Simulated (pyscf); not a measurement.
# Insertion: [HN=SiH]• (SMILES N=[SiH]) + HF (SMILES F) → •HN–SiH₂–F (SMILES [NH][SiH2]F)

Gas phase, doublet surface, charge 0. Bonds broken: H3–F6. Bonds formed: Si2–H3, Si2–F6. Single points on ωB97X-D3(BJ)/def2-SVP structures (PySCF, gas phase). Correlated levels are frozen-core, on RHF or UHF. ΔMP2 is the change of the MP2 total energy from the triple- to the quadruple-zeta basis.

Transition state (Å):

```xyz
6

N     -2.4416    -1.0537     0.9122
Si    -1.0565    -0.3171     0.6208
H     -0.5450     0.5264    -0.7773
H     -3.2946    -1.1772     0.3794
H     -0.1012    -0.1529     1.7419
F     -0.9373     1.4658    -0.1752
```

One imaginary mode, 1168i cm⁻¹; descent along it reached the two sides named, in the forms told below.

```
bond    change  reactant side (Å)  saddle  product side
------  ------  -----------------  ------  ------------
H3–F6   breaks              0.954   1.183         2.519
Si2–H3   forms              2.273   1.711         1.485
Si2–F6   forms              2.549   1.956         1.630
```

Electronic energies relative to the separated reactants (kcal/mol):

| level | barrier | reaction energy | reverse barrier |
|---|---|---|---|
| ωB97X-D3(BJ)/def2-TZVP | 15.0 | -61.9 | 76.9 |
| PBE/def2-TZVP | 9.3 | -49.5 | 58.8 |
| r²SCAN/def2-TZVP | 10.4 | -58.4 | 68.8 |
| B3LYP-D3(BJ)/def2-TZVP | 15.0 | -56.3 | 71.2 |
| PBE0-D3(BJ)/def2-TZVP | 13.5 | -57.2 | 70.6 |
| M06-2X/def2-TZVP | 18.0 | -59.1 | 77.0 |
| ωB97M-D3(BJ)/def2-TZVP | 16.4 | -58.2 | 74.6 |
| HF/def2-TZVP | 31.0 | -77.1 | 108.1 |
| MP2/def2-QZVPP | 20.3 | -58.2 | 78.4 |
| CCSD/def2-TZVPP | 23.3 | -58.1 | 81.4 |
| CCSD(T)/def2-TZVPP | 21.3 | -54.8 | 76.1 |
| CCSD(T)/def2-TZVPP + ΔMP2(QZVPP) | 20.8 | -54.6 | 75.4 |

With CCSD(T)/def2-TZVPP + ΔMP2(QZVPP) energies and thermal terms (ideal gas, 1 atm, RRHO with modes under 100 cm⁻¹ raised to 100, one conformer, R ln 2 for chiral ones without a mode under 150 cm⁻¹), in kcal/mol:

| T (K) | ΔH‡ | ΔG‡ | ΔH | ΔG |
|---|---|---|---|---|
| 298 | 18.9 | 28.1 | -53.9 | -44.2 |
| 600 | 18.8 | 37.4 | -54.0 | -34.2 |
| 900 | 19.1 | 46.7 | -53.4 | -24.5 |
| 1200 | 19.6 | 55.8 | -52.6 | -15.0 |

On the reactant side the descent ends in a complex, 8.0 kcal/mol under the separated species and 22.9 kcal/mol under the saddle at ωB97X-D3(BJ)/def2-TZVP. From the product side, HN=SiH–F + H• lies, by one bond made or cut, 25.5 kcal/mol under this saddle at ωB97M-D3(BJ). The same reactants have a lower exit, to H₂N–SiH•–F (barrier +1.2 kcal/mol at ωB97M-D3(BJ), against +16.4 kcal/mol here). •HN–SiH₂–F lies 17.7 kcal/mol over its isomer H₂N–SiH•–F (electronic energy, ωB97M-D3(BJ)). One saddle was located; it need not be the lowest between these sides. The CCSD(T) − MP2 part came from the unnamed code, without density fitting, on the same reference. An open-shell T1 diagnostic exceeds 0.045. A UHF reference is spin-contaminated (<S²> up to 0.90), which harms MP2 most.
